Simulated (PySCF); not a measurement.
NICS in rings of unrelated molecules.

NICS = −σ at a ghost point: NICS(0) at the centroid of the ring atoms, NICS(1) 1 Å to either side along the normal of their mean plane, zz for the tensor component along that normal. Level: GIAO PBE0/pcSseg-1 (PySCF, non-relativistic, gas phase) on the GFN2-xTB geometries, one conformer each. Atom numbers follow the mapped SMILES.

Problem. Order these rings by mean NICS(1)zz, lowest (most negative) first (ppm).
A. ring C2–C3–C4–C5–C6–C7 in `[NH2:1][c:2]1[cH:3][cH:4][cH:5][cH:6][c:7]1[F:8]`
B. ring C3–C4–C5–C6–C7–N8 in `[CH3:1][CH2:2][c:3]1[cH:4][cH:5][cH:6][cH:7][n:8]1`
C. ring C2–C3–C4–C5–C6 in `[OH:1][CH:2]1[CH2:3][CH2:4][CH2:5][CH2:6]1`
D. ring C1–C2–C3–N4–C5–C6 in `[cH:1]1[cH:2][cH:3][n:4][cH:5][cH:6]1`
E. ring C3–C4–C5–C6–O7 in `[OH:1][CH2:2][c:3]1[cH:4][cH:5][cH:6][o:7]1`

Solution. D (-29.3), B (-28.0), E (-26.3), A (-25.3), C (-3.7).

```csv
SMILES,ring,NICS(0),NICS(1),NICS(1)zz,HOMA,rms pucker (Å),ring atoms with four or more neighbours
c1ccncc1,6-membered ring with N; formal bonds all aromatic,-7.3,-11.3,-29.3,0.99,0.00,0
CCc1ccccn1,6-membered ring with N; formal bonds all aromatic,-7.3,-11.2,-28.0,0.99,0.00,0
OCc1ccco1,5-membered ring with O; formal bonds all aromatic,-11.8,-10.3,-26.3,0.43,0.00,0
Nc1ccccc1F,6-membered carbocycle; formal bonds all aromatic,-10.3,-10.7,-25.3,0.99,0.00,0
OC1CCCC1,5-membered carbocycle; formal bonds all single,-5.0,-4.0,-3.7,–,0.18,5
```

NICS(0) gives another order. The isotropic NICS(1) gives another order. Over the 4 rings with a HOMA value its correlation coefficient with NICS(1)zz is -0.35. HOMA uses Krygowski's 1993 parameters; it is left out where a ring has a four-coordinate atom, a triple bond, no multiple bond or a kind of bond without parameters. NICS(1) and NICS(1)zz are means over the two faces.

Time and hardware: 5 timed runs behind this (PBE0/pcSseg-1 NMR shielding; inputs of 11 to 17 atoms) took 7.5 to 24 s of wall time each (median 18 s), on one thread of Intel Xeon at 2.3 GHz (where recorded). Some machines were shared with other jobs, which can slow a run.
